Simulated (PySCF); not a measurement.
# CBrClO, a complex of two parts: interaction energy, part 3 of 3

PySCF 2.14.0. Atoms count from 0, parts from 1. The steps go on from the part before.

### Step 8. Coupled-cluster interaction energy: CCSD(T) and MP2, 3.32 Å

The job: settings as JSON, then the geometry in Å.

```
{"job": {"kind": "intercc", "basis": "aug-cc-pVDZ", "basis_mid": "aug-cc-pVTZ", "basis_large": "aug-cc-pVQZ"}, "charge": 0, "multiplicity": 1, "parts": [{"atoms": "0-1", "charge": 0, "multiplicity": 1}, {"atoms": "2-3", "charge": 0, "multiplicity": 1}]}
Br     1.010806    -0.076239    -0.408214
Cl    -1.100624    -0.106613    -0.128174
C     -0.629524    -0.021699     3.153852
O      0.324871     0.571148     3.140356
```

Method: CCSD(T)/aug-cc-pVDZ and MP2/aug-cc-pVTZ, aug-cc-pVQZ counterpoise interaction energy, frozen core, gas phase.

Standard output:

```text
part 1, own basis, geometry of the cluster: E = -3031.9584618166 (as before)

part 2, own basis, geometry of the cluster: E = -112.7818563715 (as before)

part 1, own basis, relaxed alone: E = -3031.9584619231 (as before)

part 2, own basis, relaxed alone: E = -112.7818715198 (as before)

cluster
final grid: 6248 points
cycle   1  E = -3144.7381566661  dE = -5.094e-04  |g| = 6.299e-03  |ddm| = 1.480e-01
cycle   2  E = -3144.7381829428  dE = -2.628e-05  |g| = 1.893e-03  |ddm| = 2.101e-02
cycle   3  E = -3144.7381856084  dE = -2.666e-06  |g| = 7.948e-04  |ddm| = 5.233e-03
cycle   4  E = -3144.7381859984  dE = -3.900e-07  |g| = 3.385e-04  |ddm| = 1.781e-03
cycle   5  E = -3144.7381860806  dE = -8.219e-08  |g| = 1.866e-04  |ddm| = 8.817e-04
cycle   6  E = -3144.7381861060  dE = -2.541e-08  |g| = 5.961e-05  |ddm| = 5.429e-04
cycle   7  E = -3144.7381861099  dE = -3.894e-09  |g| = 2.487e-05  |ddm| = 2.283e-04
cycle   8  E = -3144.7381861106  dE = -7.244e-10  |g| = 1.009e-05  |ddm| = 9.552e-05
converged SCF energy = -3144.7381861106

part 1 in the basis of the cluster
final grid: 6248 points
cycle   1  E = -3031.9585214878  dE = -6.425e-05  |g| = 1.609e-03  |ddm| = 1.066e-01
cycle   2  E = -3031.9585226061  dE = -1.118e-06  |g| = 2.498e-04  |ddm| = 1.321e-02
cycle   3  E = -3031.9585226386  dE = -3.249e-08  |g| = 2.335e-05  |ddm| = 2.341e-03
cycle   4  E = -3031.9585226388  dE = -2.556e-10  |g| = 8.393e-06  |ddm| = 1.202e-04
converged SCF energy = -3031.9585226388

part 2 in the basis of the cluster
final grid: 6248 points
cycle   1  E = -112.7818929629  dE = -3.604e-05  |g| = 1.128e-03  |ddm| = 6.707e-02
cycle   2  E = -112.7818934801  dE = -5.172e-07  |g| = 1.569e-04  |ddm| = 8.015e-03
cycle   3  E = -112.7818934931  dE = -1.303e-08  |g| = 1.887e-05  |ddm| = 1.337e-03
cycle   4  E = -112.7818934932  dE = -9.612e-11  |g| = 1.360e-05  |ddm| = 7.854e-05
converged SCF energy = -112.7818934932

Interaction energy (kcal/mol)
  counterpoise       -0.511
  uncorrected        -1.012
  dispersion part     0.000
  deformation        -0.007
  binding            -0.518

Decomposition of the uncorrected value (kcal/mol)
  electrostatic      -0.937
  Pauli               2.610
  orbital            -0.338
  dispersion          0.000
  correlation        -2.347

Charge of each part in the cluster: 0.002 -0.002
part 1, own basis, geometry of the cluster: E = -3031.9651013874 (as before)

part 2, own basis, geometry of the cluster: E = -112.7894799952 (as before)

part 1, own basis, relaxed alone: E = -3031.9651021324 (as before)

part 2, own basis, relaxed alone: E = -112.7894966793 (as before)

cluster
final grid: 6248 points
cycle   1  E = -3144.7523606591  dE = -4.997e-04  |g| = 6.662e-03  |ddm| = 1.469e-01
cycle   2  E = -3144.7523898232  dE = -2.916e-05  |g| = 2.068e-03  |ddm| = 1.971e-02
cycle   3  E = -3144.7523928187  dE = -2.995e-06  |g| = 8.630e-04  |ddm| = 5.184e-03
cycle   4  E = -3144.7523932627  dE = -4.441e-07  |g| = 3.429e-04  |ddm| = 1.989e-03
cycle   5  E = -3144.7523933482  dE = -8.546e-08  |g| = 1.925e-04  |ddm| = 9.076e-04
cycle   6  E = -3144.7523933747  dE = -2.656e-08  |g| = 6.310e-05  |ddm| = 5.731e-04
cycle   7  E = -3144.7523933787  dE = -3.941e-09  |g| = 2.681e-05  |ddm| = 2.391e-04
cycle   8  E = -3144.7523933795  dE = -7.976e-10  |g| = 1.058e-05  |ddm| = 1.113e-04
converged SCF energy = -3144.7523933795

part 1 in the basis of the cluster
final grid: 6248 points
cycle   1  E = -3031.9651138406  dE = -1.564e-05  |g| = 7.125e-04  |ddm| = 9.663e-02
cycle   2  E = -3031.9651140740  dE = -2.334e-07  |g| = 1.016e-04  |ddm| = 1.068e-02
cycle   3  E = -3031.9651140798  dE = -5.814e-09  |g| = 1.007e-05  |ddm| = 1.687e-03
cycle   4  E = -3031.9651140799  dE = -3.274e-11  |g| = 4.205e-06  |ddm| = 7.743e-05
converged SCF energy = -3031.9651140799

part 2 in the basis of the cluster
final grid: 6248 points
cycle   1  E = -112.7894976152  dE = -1.709e-05  |g| = 7.693e-04  |ddm| = 8.008e-02
cycle   2  E = -112.7894978222  dE = -2.071e-07  |g| = 9.495e-05  |ddm| = 8.102e-03
cycle   3  E = -112.7894978263  dE = -4.017e-09  |g| = 1.073e-05  |ddm| = 1.082e-03
cycle   4  E = -112.7894978263  dE = -2.518e-11  |g| = 7.790e-06  |ddm| = 4.298e-05
converged SCF energy = -112.7894978263

Interaction energy (kcal/mol)
  counterpoise       -0.650
  uncorrected        -0.969
  dispersion part     0.000
  deformation        -0.004
  binding            -0.654

Decomposition of the uncorrected value (kcal/mol)
  electrostatic      -0.959
  Pauli               2.665
  orbital            -0.334
  dispersion          0.000
  correlation        -2.340

Charge of each part in the cluster: 0.002 -0.002
part 1 in the basis of the cluster: E(HF) = -3031.864658247  E2 = -0.285477227  E(CCSD corr) = -0.307594715  (T) = -0.009082342
part 2 in the basis of the cluster: E(HF) = -112.755144677  E2 = -0.298621548  E(CCSD corr) = -0.305804496  (T) = -0.012206808
cluster: E(HF) = -3144.617651227  E2 = -0.586557906  E(CCSD corr) = -0.615240386  (T) = -0.021646408

Counterpoise interaction energy (kcal/mol)
  hf_small                   1.350
  mp2_small                 -0.193
  ccsd_small                 0.195
  ccsdt_small               -0.029
  hf_large                   1.392
  mp2_large                 -0.650
  hf_middle                  1.399
  mp2_middle                -0.511
  scs_mp2_large             -0.167
  mp2_limit                 -0.746
  ccsdt_less_mp2             0.164
  ccsdt_limit_estimate      -0.583
  bsse_mp2_large             0.319
```

It took 5.6 min on 1 thread of Arm Neoverse N1, shared host; peak memory 1.5 GiB.

Contacts at this geometry (a selection, picked against the atoms' radii; other short pairs can be missing):

| atoms | distance (Å) | kind (by distance and angle) | angle (°) |
| --- | --- | --- | --- |
| Cl1···C2 | 3.32 | inside the van der Waals sum | – |

Differences are taken before rounding.

| method | interaction energy (kcal/mol) | from CCSD(T), limit estimate (kcal/mol) |
| --- | --- | --- |
| HF/aug-cc-pVDZ | 1.35 | +1.93 |
| MP2/aug-cc-pVDZ | -0.19 | +0.39 |
| CCSD/aug-cc-pVDZ | 0.19 | +0.78 |
| CCSD(T)/aug-cc-pVDZ | -0.03 | +0.55 |
| HF/aug-cc-pVQZ | 1.39 | +1.97 |
| MP2/aug-cc-pVQZ | -0.65 | -0.07 |
| SCS-MP2/aug-cc-pVQZ | -0.17 | +0.42 |
| MP2, extrapolated | -0.75 | -0.16 |
| CCSD(T), limit estimate | -0.58 | 0 |

### Step 9. Coupled-cluster interaction energy: CCSD(T) and MP2, 5.53 Å

Settings changed since step 8:

```diff
@@ -3,3 +3,3 @@
 Cl    -1.100624    -0.106613    -0.128174
-C     -0.629524    -0.021699     3.153852
-O      0.324871     0.571148     3.140356
+C     -0.315458     0.034910     5.341870
+O      0.638937     0.627758     5.328374
```

With the program's defaults for keys left out, this is: CCSD(T)/aug-cc-pVDZ and MP2/aug-cc-pVTZ, aug-cc-pVQZ counterpoise interaction energy, frozen core, gas phase.

Standard output:

```text
part 1, own basis, geometry of the cluster: E = -3031.9584618166 (as before)

part 2, own basis, geometry of the cluster: E = -112.7818563715 (as before)

part 1, own basis, relaxed alone: E = -3031.9584619231 (as before)

part 2, own basis, relaxed alone: E = -112.7818715198 (as before)

cluster
final grid: 6248 points
cycle   1  E = -3144.7403709601  dE = -1.579e-05  |g| = 8.960e-04  |ddm| = 4.678e-02
cycle   2  E = -3144.7403713481  dE = -3.880e-07  |g| = 2.997e-04  |ddm| = 5.757e-03
cycle   3  E = -3144.7403713751  dE = -2.694e-08  |g| = 1.622e-04  |ddm| = 8.649e-04
cycle   4  E = -3144.7403713815  dE = -6.473e-09  |g| = 4.022e-05  |ddm| = 3.278e-04
cycle   5  E = -3144.7403713823  dE = -8.067e-10  |g| = 1.701e-05  |ddm| = 8.341e-05
converged SCF energy = -3144.7403713823

part 1 in the basis of the cluster
final grid: 6248 points
cycle   1  E = -3031.9584718741  dE = -1.079e-05  |g| = 5.861e-04  |ddm| = 3.727e-02
cycle   2  E = -3031.9584721046  dE = -2.305e-07  |g| = 9.549e-05  |ddm| = 4.668e-03
cycle   3  E = -3031.9584721118  dE = -7.204e-09  |g| = 6.309e-06  |ddm| = 8.260e-04
cycle   4  E = -3031.9584721118  dE = -3.774e-11  |g| = 1.711e-06  |ddm| = 3.607e-05
converged SCF energy = -3031.9584721118

part 2 in the basis of the cluster
final grid: 6248 points
cycle   1  E = -112.7818600394  dE = -3.680e-06  |g| = 2.897e-04  |ddm| = 2.720e-02
cycle   2  E = -112.7818600873  dE = -4.788e-08  |g| = 3.813e-05  |ddm| = 2.939e-03
cycle   3  E = -112.7818600883  dE = -9.839e-10  |g| = 3.636e-06  |ddm| = 4.097e-04
converged SCF energy = -112.7818600883

Interaction energy (kcal/mol)
  counterpoise       -0.115
  uncorrected        -0.169
  dispersion part     0.000
  deformation        -0.007
  binding            -0.123

Decomposition of the uncorrected value (kcal/mol)
  electrostatic      -0.025
  Pauli               0.001
  orbital            -0.010
  dispersion          0.000
  correlation        -0.135

Charge of each part in the cluster: 0.000 -0.000
part 1, own basis, geometry of the cluster: E = -3031.9651013874 (as before)

part 2, own basis, geometry of the cluster: E = -112.7894799952 (as before)

part 1, own basis, relaxed alone: E = -3031.9651021324 (as before)

part 2, own basis, relaxed alone: E = -112.7894966793 (as before)

cluster
final grid: 6248 points
cycle   1  E = -3144.7546227529  dE = -5.385e-06  |g| = 7.118e-04  |ddm| = 5.443e-02
cycle   2  E = -3144.7546229196  dE = -1.667e-07  |g| = 2.961e-04  |ddm| = 5.381e-03
cycle   3  E = -3144.7546229415  dE = -2.188e-08  |g| = 1.204e-04  |ddm| = 6.924e-04
cycle   4  E = -3144.7546229462  dE = -4.712e-09  |g| = 4.099e-05  |ddm| = 3.206e-04
cycle   5  E = -3144.7546229471  dE = -8.795e-10  |g| = 1.546e-05  |ddm| = 1.054e-04
converged SCF energy = -3144.7546229471

part 1 in the basis of the cluster
final grid: 6248 points
cycle   1  E = -3031.9651036458  dE = -2.911e-06  |g| = 2.597e-04  |ddm| = 4.200e-02
cycle   2  E = -3031.9651036885  dE = -4.263e-08  |g| = 3.682e-05  |ddm| = 3.904e-03
cycle   3  E = -3031.9651036895  dE = -1.052e-09  |g| = 2.769e-06  |ddm| = 5.358e-04
cycle   4  E = -3031.9651036895  dE =  1.273e-11  |g| = 9.973e-07  |ddm| = 2.356e-05
converged SCF energy = -3031.9651036895

part 2 in the basis of the cluster
final grid: 6248 points
cycle   1  E = -112.7894812727  dE = -1.302e-06  |g| = 1.802e-04  |ddm| = 3.454e-02
cycle   2  E = -112.7894812909  dE = -1.813e-08  |g| = 2.479e-05  |ddm| = 3.400e-03
cycle   3  E = -112.7894812913  dE = -3.977e-10  |g| = 3.056e-06  |ddm| = 4.559e-04
converged SCF energy = -112.7894812913

Interaction energy (kcal/mol)
  counterpoise       -0.118
  uncorrected        -0.159
  dispersion part     0.000
  deformation        -0.004
  binding            -0.122

Decomposition of the uncorrected value (kcal/mol)
  electrostatic      -0.024
  Pauli               0.001
  orbital            -0.004
  dispersion          0.000
  correlation        -0.132

Charge of each part in the cluster: 0.000 -0.000
part 1 in the basis of the cluster: E(HF) = -3031.864332531  E2 = -0.284852552  E(CCSD corr) = -0.306956854  (T) = -0.009018092
part 2 in the basis of the cluster: E(HF) = -112.755056651  E2 = -0.298439503  E(CCSD corr) = -0.305630078  (T) = -0.012176682
cluster: E(HF) = -3144.619437753  E2 = -0.583419762  E(CCSD corr) = -0.612683081  (T) = -0.021213751

Counterpoise interaction energy (kcal/mol)
  hf_small                  -0.030
  mp2_small                 -0.111
  ccsd_small                -0.091
  ccsdt_small               -0.103
  hf_large                  -0.024
  mp2_large                 -0.118
  hf_middle                 -0.025
  mp2_middle                -0.115
  scs_mp2_large             -0.093
  mp2_limit                 -0.120
  ccsdt_less_mp2             0.008
  ccsdt_limit_estimate      -0.112
  bsse_mp2_large             0.041
```

Run time: 5.4 min. Hardware: 1 thread of Arm Neoverse N1, shared host; peak memory 1.5 GiB.

Contacts at this geometry (a selection, picked against the atoms' radii; other short pairs can be missing):

| atoms | distance (Å) | kind (by distance and angle) | angle (°) |
| --- | --- | --- | --- |
| Cl1···C2 | 5.53 | beyond van der Waals contact | – |

Differences are taken before rounding.

| method | interaction energy (kcal/mol) | from CCSD(T), limit estimate (kcal/mol) |
| --- | --- | --- |
| HF/aug-cc-pVDZ | -0.030 | +0.081 |
| MP2/aug-cc-pVDZ | -0.111 | +0.001 |
| CCSD/aug-cc-pVDZ | -0.091 | +0.021 |
| CCSD(T)/aug-cc-pVDZ | -0.103 | +0.009 |
| HF/aug-cc-pVQZ | -0.024 | +0.088 |
| MP2/aug-cc-pVQZ | -0.118 | -0.006 |
| SCS-MP2/aug-cc-pVQZ | -0.093 | +0.018 |
| MP2, extrapolated | -0.120 | -0.008 |
| CCSD(T), limit estimate | -0.112 | 0 |

### Step 10. Coupled-cluster interaction energy: CCSD(T) and MP2, 7.37 Å

Settings changed since step 9:

```diff
@@ -3,3 +3,3 @@
 Cl    -1.100624    -0.106613    -0.128174
-C     -0.315458     0.034910     5.341870
-O      0.638937     0.627758     5.328374
+C     -0.053736     0.082085     7.165218
+O      0.900659     0.674932     7.151722
```

Method: CCSD(T)/aug-cc-pVDZ and MP2/aug-cc-pVTZ, aug-cc-pVQZ counterpoise interaction energy, frozen core, gas phase.

Standard output:

```text
part 1, own basis, geometry of the cluster: E = -3031.9584618166 (as before)

part 2, own basis, geometry of the cluster: E = -112.7818563715 (as before)

part 1, own basis, relaxed alone: E = -3031.9584619231 (as before)

part 2, own basis, relaxed alone: E = -112.7818715198 (as before)

cluster
final grid: 6248 points
cycle   1  E = -3144.7403356325  dE = -2.831e-06  |g| = 3.234e-04  |ddm| = 3.616e-02
cycle   2  E = -3144.7403356822  dE = -4.969e-08  |g| = 1.322e-04  |ddm| = 3.661e-03
cycle   3  E = -3144.7403356862  dE = -3.970e-09  |g| = 6.091e-05  |ddm| = 3.911e-04
cycle   4  E = -3144.7403356871  dE = -8.795e-10  |g| = 1.368e-05  |ddm| = 1.695e-04
converged SCF energy = -3144.7403356871

part 1 in the basis of the cluster
final grid: 6248 points
cycle   1  E = -3031.9584641130  dE = -2.442e-06  |g| = 2.108e-04  |ddm| = 3.500e-02
cycle   2  E = -3031.9584641475  dE = -3.444e-08  |g| = 2.836e-05  |ddm| = 3.562e-03
cycle   3  E = -3031.9584641482  dE = -6.994e-10  |g| = 1.692e-06  |ddm| = 4.888e-04
converged SCF energy = -3031.9584641482

part 2 in the basis of the cluster
final grid: 6248 points
cycle   1  E = -112.7818566121  dE = -2.344e-07  |g| = 5.355e-05  |ddm| = 8.044e-03
cycle   2  E = -112.7818566138  dE = -1.719e-09  |g| = 6.229e-06  |ddm| = 5.946e-04
cycle   3  E = -112.7818566138  dE = -2.112e-11  |g| = 2.509e-06  |ddm| = 5.714e-05
converged SCF energy = -112.7818566138

Interaction energy (kcal/mol)
  counterpoise       -0.021
  uncorrected        -0.031
  dispersion part     0.000
  deformation        -0.007
  binding            -0.029

Decomposition of the uncorrected value (kcal/mol)
  electrostatic      -0.009
  Pauli               0.000
  orbital            -0.002
  dispersion          0.000
  correlation        -0.020

Charge of each part in the cluster: -0.000 0.000
part 1, own basis, geometry of the cluster: E = -3031.9651013874 (as before)

part 2, own basis, geometry of the cluster: E = -112.7894799952 (as before)

part 1, own basis, relaxed alone: E = -3031.9651021324 (as before)

part 2, own basis, relaxed alone: E = -112.7894966793 (as before)

cluster
final grid: 6248 points
cycle   1  E = -3144.7545969116  dE = -1.189e-06  |g| = 2.867e-04  |ddm| = 2.512e-02
cycle   2  E = -3144.7545969400  dE = -2.841e-08  |g| = 1.332e-04  |ddm| = 2.561e-03
cycle   3  E = -3144.7545969437  dE = -3.723e-09  |g| = 4.944e-05  |ddm| = 3.015e-04
cycle   4  E = -3144.7545969444  dE = -6.817e-10  |g| = 1.408e-05  |ddm| = 1.407e-04
converged SCF energy = -3144.7545969444

part 1 in the basis of the cluster
final grid: 6248 points
cycle   1  E = -3031.9651021888  dE = -9.346e-07  |g| = 1.375e-04  |ddm| = 2.402e-02
cycle   2  E = -3031.9651022029  dE = -1.407e-08  |g| = 1.857e-05  |ddm| = 2.426e-03
cycle   3  E = -3031.9651022032  dE = -3.083e-10  |g| = 9.423e-07  |ddm| = 3.398e-04
converged SCF energy = -3031.9651022032

part 2 in the basis of the cluster
final grid: 6248 points
cycle   1  E = -112.7894801062  dE = -1.076e-07  |g| = 3.899e-05  |ddm| = 6.961e-03
cycle   2  E = -112.7894801072  dE = -1.014e-09  |g| = 5.257e-06  |ddm| = 5.872e-04
cycle   3  E = -112.7894801072  dE = -1.512e-11  |g| = 2.270e-06  |ddm| = 6.310e-05
converged SCF energy = -112.7894801072

Interaction energy (kcal/mol)
  counterpoise       -0.022
  uncorrected        -0.029
  dispersion part     0.000
  deformation        -0.004
  binding            -0.026

Decomposition of the uncorrected value (kcal/mol)
  electrostatic      -0.009
  Pauli               0.000
  orbital            -0.001
  dispersion          0.000
  correlation        -0.019

Charge of each part in the cluster: -0.000 0.000
part 1 in the basis of the cluster: E(HF) = -3031.864285208  E2 = -0.284790451  E(CCSD corr) = -0.306894028  (T) = -0.009011953
part 2 in the basis of the cluster: E(HF) = -112.755054030  E2 = -0.298422523  E(CCSD corr) = -0.305613452  (T) = -0.012174188
cluster: E(HF) = -3144.619356789  E2 = -0.583228878  E(CCSD corr) = -0.612519889  (T) = -0.021189245

Counterpoise interaction energy (kcal/mol)
  hf_small                  -0.011
  mp2_small                 -0.021
  ccsd_small                -0.019
  ccsdt_small               -0.021
  hf_large                  -0.009
  mp2_large                 -0.022
  hf_middle                 -0.009
  mp2_middle                -0.021
  scs_mp2_large             -0.018
  mp2_limit                 -0.022
  ccsdt_less_mp2             0.000
  ccsdt_limit_estimate      -0.022
  bsse_mp2_large             0.007
```

It took 5.2 min on 1 thread of Arm Neoverse N1, shared host; peak memory 1.5 GiB.

Contacts at this geometry (a selection, picked against the atoms' radii; other short pairs can be missing):

| atoms | distance (Å) | kind (by distance and angle) | angle (°) |
| --- | --- | --- | --- |
| Cl1···C2 | 7.37 | beyond van der Waals contact | – |

Differences are taken before rounding.

| method | interaction energy (kcal/mol) | from CCSD(T), limit estimate (kcal/mol) |
| --- | --- | --- |
| HF/aug-cc-pVDZ | -0.011 | +0.011 |
| MP2/aug-cc-pVDZ | -0.021 | +0.001 |
| CCSD/aug-cc-pVDZ | -0.019 | +0.003 |
| CCSD(T)/aug-cc-pVDZ | -0.021 | +0.001 |
| HF/aug-cc-pVQZ | -0.009 | +0.012 |
| MP2/aug-cc-pVQZ | -0.022 | 0.000 |
| SCS-MP2/aug-cc-pVQZ | -0.018 | +0.004 |
| MP2, extrapolated | -0.022 | 0.000 |
| CCSD(T), limit estimate | -0.022 | 0 |

### Step 11. The curve

Counterpoise interaction energies (kcal/mol):

| Cl1···C2 (Å) | HF | MP2 limit | CCSD(T) estimate | time |
| --- | --- | --- | --- | --- |
| 3.32 | 1.39 | -0.75 | -0.58 | 5.6 min |
| 3.50 | 0.73 | -0.86 | -0.74 | 5.6 min |
| 3.69 | 0.37 | -0.82 | -0.74 | 5.9 min |
| 3.87 | 0.17 | -0.72 | -0.66 | 5.6 min |
| 4.05 | 0.07 | -0.61 | -0.56 | 5.5 min |
| 4.61 | -0.02 | -0.33 | -0.31 | 5.4 min |
| 5.53 | -0.02 | -0.12 | -0.11 | 5.4 min |
| 7.37 | -0.01 | -0.02 | -0.02 | 5.2 min |

### Step 12. What came out

The summary covers parts 1 to 3.

| quantity | value |
| --- | --- |
| point group | C1 |
| rotational constants (main isotopes) | 4.59, 1.45, 1.11 GHz |
| CCSD(T) estimate at 3.32 Å | -0.58 kcal/mol |
| CCSD(T) estimate at 3.50 Å | -0.74 kcal/mol |
| CCSD(T) estimate at 3.69 Å | -0.74 kcal/mol |
| CCSD(T) estimate at 3.87 Å | -0.66 kcal/mol |
| CCSD(T) estimate at 4.05 Å | -0.56 kcal/mol |
| CCSD(T) estimate at 4.61 Å | -0.31 kcal/mol |
| CCSD(T) estimate at 5.53 Å | -0.11 kcal/mol |
| CCSD(T) estimate at 7.37 Å | -0.02 kcal/mol |

The optimisation took 9 steps and gained 0.154 eV; among the close pairs (by a distance rule), C2–O3 changed most, from 1.168 to 1.124 Å. Along the rigid scan the CCSD(T) estimate is lowest at 3.50 Å (-0.74 kcal/mol), where MP2 at the limit misses it by -0.12 and Hartree-Fock by +1.47.
